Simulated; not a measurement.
# What a trial cell of BaSr relaxes into

Level of theory: DFT PBE, scalar-relativistic, plane waves, PAW. Cutoff 420 eV, Γ-centred k mesh, Gaussian smearing, no spin polarisation in the final step.

BaSr was placed on the nickel arsenide structure type (P6_3/mmc, No. 194), with Ba in place of Ni, Sr in place of As, at a guessed volume.

```
CELL_PARAMETERS angstrom
5.58585 0.00000 0.00000
-2.79292 4.83749 0.00000
0.00000 0.00000 7.97978
ATOMIC_POSITIONS crystal
Ba 0.00000 0.00000 0.00000
Ba 0.00000 0.00000 0.50000
Sr 0.33333 0.66667 0.25000
Sr 0.66667 0.33333 0.75000
```

Cell and atoms relax at zero pressure; the relaxation can't lower the symmetry of the start.

Energies over the elements count from the elements' standard structures at the same level, with no empirical corrections.

(1) What does it relax into?

(2) What are its volume, energy, density and gap?

## Answers

(1) It keeps P6_3/mmc (No. 194), but not the shape of the type it started on. Conventional cell: a = 4.363 Å, c = 14.359 Å. Ba is coordinated by 6 Ba at 4.36 Å and 6 Sr at 4.39 Å; Sr is coordinated by 6 Sr at 4.36 Å and 6 Ba at 4.39 Å.

```cif
data_structure
_symmetry_space_group_name_H-M 'P6_3/mmc'
_symmetry_Int_Tables_number 194
_cell_length_a 4.3632
_cell_length_b 4.3632
_cell_length_c 14.3590
_cell_angle_alpha 90.000
_cell_angle_beta 90.000
_cell_angle_gamma 120.000
_cell_volume 236.74
loop_
_atom_site_label
_atom_site_type_symbol
_atom_site_symmetry_multiplicity
_atom_site_Wyckoff_symbol
_atom_site_fract_x
_atom_site_fract_y
_atom_site_fract_z
_atom_site_occupancy
Ba1 Ba 2 a 0.00000 0.00000 0.00000 1
Sr1 Sr 2 c 0.33333 0.66667 0.25000 1
```

(2) The volume per atom is 59.19 Å³, the density is 3.16 g/cm³ and the energy over the elements is 0.02 eV/atom. The gap on the 12×12×4 mesh is 0 eV (a metal).

The final run used a 12×12×4 mesh on its 4-atom cell and 0.10 eV smearing. The k mesh leaves about 4 meV/atom of noise in metals. A later test with randomly moved atoms came back to it. The steps took roughly 5 core-minutes in all.